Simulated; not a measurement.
Compare A (`CCC(=O)OC`) with its isomer B (`C=COCOC`).

Isolated molecules relaxed with PBE0-D4/def2-TZVP; ΔE leaves out vibrations. CBS: MP2 limit from def2 TZ/QZ plus the TZ coupled-cluster correction, frozen cores. DFT in def2-TZVPP. B3LYP here is the variant with VWN-RPA as its local correlation; programs differ in this. One conformer a species, not always the lowest.

A:

```xyz
14

C     2.0181    0.6190    0.8854
C     1.1802    0.0672   -0.2483
C    -0.2843   -0.0008    0.0844
O    -0.7849    0.3483    1.1193
O    -0.9872   -0.5097   -0.9379
C    -2.3896   -0.6119   -0.7196
H     1.9230    0.0012    1.7794
H     3.0712    0.6536    0.6008
H     1.6998    1.6275    1.1527
H     1.4990   -0.9400   -0.5342
H     1.2809    0.6713   -1.1556
H    -2.8035   -1.0340   -1.6328
H    -2.6009   -1.2624    0.1304
H    -2.8218    0.3705   -0.5239
```

B:

Z-matrix (Å, degrees):
```
C
O 1 1.382
O 1 1.406 2 113.3
H 1 1.096 2 111.7 3 -118.0
H 1 1.095 2 106.1 3 121.4
C 2 1.412 1 113.5 3 65.8
C 3 1.356 1 115.1 2 68.7
H 6 1.098 2 110.9 1 57.3
H 6 1.094 2 111.5 1 -64.2
H 6 1.089 2 107.0 1 176.2
C 7 1.324 3 122.4 1 -172.7
H 7 1.088 3 115.2 1 7.5
H 11 1.081 7 119.6 3 -178.4
H 11 1.083 7 121.5 3 1.2
```

**Question.** Which is lower in electronic energy at CCSD(T)/CBS, and by how much? (Estimate.)

**Answer.** The program gave: A, by 39.8 kcal/mol.

**Question.** Give E(B) − E(A) in kcal/mol with r2SCAN-D4, HF/def2-TZVPP, CCSD/def2-TZVPP, CCSD(T)/def2-TZVPP, ωB97M-V, PBE-D4, B3LYP. (Best estimate.)

**Answer.** The program gave: r2SCAN-D4 41.7, HF/def2-TZVPP 40.7, CCSD/def2-TZVPP 40.0, CCSD(T)/def2-TZVPP 40.1, ωB97M-V 40.6, PBE-D4 40.5, B3LYP 39.2. None reverses the order clearly.

Largest T1 diagnostic: 0.013.

From PBE to PBE0 (25 % exact exchange), in def2-TZVPP and without D4, E(B) − E(A) moves by +0.7 kcal/mol.

Wall-clock times of runs on species here (14 atoms): PBE-D4/def2-TZVPP single point (2 runs), 2.3 to 4.7 s each on 2 threads, plus one NVIDIA H100 GPU for one of the runs; r2SCAN-D4/def2-TZVPP single point (2 runs), 2.8 to 9 s each on 2 threads, plus one NVIDIA H100 GPU for one of the runs; B97M-V/def2-TZVPP single point, 16 s on 2 threads; PBE0-D4/def2-TZVP vibrational analysis, 2.1 min on one NVIDIA H100 GPU, with 2 threads. The processor was AMD EPYC 7R13 (where recorded). Some hosts and some GPUs were shared, so the times are rough. The program was a development build.
